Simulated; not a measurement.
**C3H4ClO (charge +1): rigid torsion scan, by script**

A script is to give a rigid torsion scan; the system is C3H4ClO (charge +1). SMILES: CC(Cl)C#[O+].

Program: an electronic-structure code through its Python package. Level of theory: r2SCAN/def2-SVP. These are calculated values, not measurements.

## 1. Starting point

Bond lengths: C1–C2 1.525 Å, C2–Cl3 1.781 Å, C2–C4 1.467 Å, C4–O5 1.128 Å, C1–H6 1.112 Å, C1–H7 1.111 Å, C1–H8 1.111 Å, C2–H9 1.110 Å. Angles: C1–C2–Cl3 110.1°, C1–C2–C4 110.4°, C1–C2–H9 109.4°, Cl3–C2–C4 109.2°, Cl3–C2–H9 108.8°, C4–C2–H9 108.9°, C2–C1–H6 110.6°, C2–C1–H7 110.2°, C2–C1–H8 109.8°, H6–C1–H7 109.1°, H6–C1–H8 108.8°, H7–C1–H8 108.3°, C2–C4–O5 180.0°.

The script holds or builds the structure itself.

## 2. The script

Input file torsion_c3h4clo.py:

```python
'''Rigid torsion scan of C3H4ClO(+).'''

import dft as az
from ase import Atoms


def main() -> None:
    atoms = Atoms(['C', 'C', 'Cl', 'C', 'O', 'H', 'H', 'H', 'H'], positions=[
        (-0.9789, -0.2141, 0.2081),
        (0.3153, 0.4605, -0.2347),
        (0.7335, 1.7776, 0.8896),
        (1.4137, -0.5112, -0.2675),
        (2.2585, -1.2585, -0.2929),
        (-0.8681, -0.6426, 1.2278),
        (-1.2502, -1.0269, -0.4995),
        (-1.8047, 0.5286, 0.2203),
        (0.1809, 0.8866, -1.2513),
    ])

    # start the scan from a relaxed geometry
    first = (
        az.Crystal.molecule_from_ase(atoms).calculation()
        .basis(gaussian='def2-SVP')
        .functional('r2scan')
        .charge(1)
        .relax(force_tolerance=0.02, max_steps=80)
    )
    atoms.positions = first.run(threads=1, pin='off').report['positions_ang']

    start = atoms.get_dihedral(2, 1, 0, 5)
    energies = {}
    for turn in range(0, 121, 20):
        turned = atoms.copy()
        turned.set_dihedral(2, 1, 0, 5, start + turn, indices=[0, 5, 6, 7])
        calc = (
            az.Crystal.molecule_from_ase(turned).calculation()
            .basis(gaussian='def2-SVP')
            .functional('r2scan')
            .charge(1)
        )
        energies[round((start + turn) % 360)] = calc.run(threads=1, pin='off').report['free_energy_ev']
    floor = min(energies.values())
    print('dihedral Cl2-C1-C0-H5 (deg)   E - E(min) (kJ/mol)')
    for angle, e in sorted(energies.items()):
        print(f'{angle:8d} {96.485332 * (e - floor):14.3f}  ' + '#' * int(30 * (e - floor) / max(max(energies.values()) - floor, 1e-9)))


if __name__ == '__main__':
    main()
```

## 3. The calls as engine input

The engine receives this input (first run):

```yaml
crystal:
  periodic: [false, false, false]
  atoms:
    - { symbol: C, position_ang: [-0.9789, -0.2141, 0.2081] }
    - { symbol: C, position_ang: [0.3153, 0.4605, -0.2347] }
    - { symbol: Cl, position_ang: [0.7335, 1.7776, 0.8896] }
    - { symbol: C, position_ang: [1.4137, -0.5112, -0.2675] }
    - { symbol: O, position_ang: [2.2585, -1.2585, -0.2929] }
    - { symbol: H, position_ang: [-0.8681, -0.6426, 1.2278] }
    - { symbol: H, position_ang: [-1.2502, -1.0269, -0.4995] }
    - { symbol: H, position_ang: [-1.8047, 0.5286, 0.2203] }
    - { symbol: H, position_ang: [0.1809, 0.8866, -1.2513] }
basis:
  gaussian:
    orbitals: def2-SVP
hamiltonian:
  xc: r2scan
total_charge: 1.0
relax:
  f_tol: 0.02
  max_steps: 80
```

## 4. Running it

The run is started by

```bash
> python torsion_c3h4clo.py
```

The log of the run:

```text
dihedral Cl2-C1-C0-H5 (deg)   E - E(min) (kJ/mol)
       4         17.952  ##############################
      24         14.709  ########################
      44          6.997  ###########
      64          2.870  ####
     304          0.000
     324          4.205  #######
     344         12.932  #####################
```

Run time: 67 s. Hardware: 1 thread of Arm Neoverse V2, shared host; peak memory 0.22 GiB.

## 5. How the relaxation of run 0 went

The steps of the relaxation:

```
step  E - E(step 1) (eV)  largest force component (eV/Å)
   1              0.0000                          0.9631
   2             -0.0829                          0.3227
   3             -0.0912                          0.1805
   4             -0.0939                          0.0492
   5             -0.0945                          0.0510
   6             -0.0948                          0.0244
   7             -0.0948                          0.0257
   8             -0.0948                          0.0017
```

Step 1 is the start.

Before: Bond lengths: C1–C2 1.525 Å, C2–Cl3 1.781 Å, C2–C4 1.467 Å, C4–O5 1.128 Å, C1–H6 1.112 Å, C1–H7 1.111 Å, C1–H8 1.111 Å, C2–H9 1.110 Å. Angles: C1–C2–Cl3 110.1°, C1–C2–C4 110.4°, C1–C2–H9 109.4°, Cl3–C2–C4 109.2°, Cl3–C2–H9 108.8°, C4–C2–H9 108.9°, C2–C1–H6 110.6°, C2–C1–H7 110.2°, C2–C1–H8 109.8°, H6–C1–H7 109.1°, H6–C1–H8 108.8°, H7–C1–H8 108.3°, C2–C4–O5 180.0°.

After: Bond lengths: C1–C2 1.530 Å, C2–Cl3 1.796 Å, C2–C4 1.449 Å, C4–O5 1.124 Å, C1–H6 1.098 Å, C1–H7 1.101 Å, C1–H8 1.100 Å, C2–H9 1.110 Å. Angles: C1–C2–Cl3 114.5°, C1–C2–C4 112.9°, C1–C2–H9 112.2°, Cl3–C2–C4 101.4°, Cl3–C2–H9 108.9°, C4–C2–H9 106.2°, C2–C1–H6 111.2°, C2–C1–H7 110.4°, C2–C1–H8 106.3°, H6–C1–H7 110.6°, H6–C1–H8 109.3°, H7–C1–H8 108.8°, C2–C4–O5 178.0°.

Run 0 is this relaxation; the runs after it count from 1.

## 6. The engine's runs

One row for each of the 7 runs:

| run | turn (°) | energy from run 1 (eV) | SCF cycles | CPU time (s) |
| --- | --- | --- | --- | --- |
| 1 | 0 | 0.0000 | 19 | 3.7 |
| 2 | 20 | 0.0436 | 18 | 4 |
| 3 | 40 | 0.1340 | 18 | 4 |
| 4 | 60 | 0.1861 | 18 | 4 |
| 5 | 80 | 0.1524 | 18 | 4 |
| 6 | 100 | 0.0725 | 19 | 3.7 |
| 7 | 120 | 0.0297 | 18 | 4 |

## 7. What came out

| quantity | value |
| --- | --- |
| runs compared | 7 |
| range of energy | 0.186 eV |
| lowest point, turn (°) | 0 |

The lowest point lies at a turn of 0°, the highest 0.186 eV (18.0 kJ/mol) above it at 60°. The grid can miss the true lowest and highest points, and the rest of the molecule is held rigid. Run 0: After 7 moves the largest shift is 0.143 Å, of atom 3 (Cl). The scan is rigid and the energies are electronic, in a modest basis. With rigid groups the curve can differ much from the relaxed path, the start wasn't checked as a minimum of this torsion, and equivalent turns needn't return to the same energy.
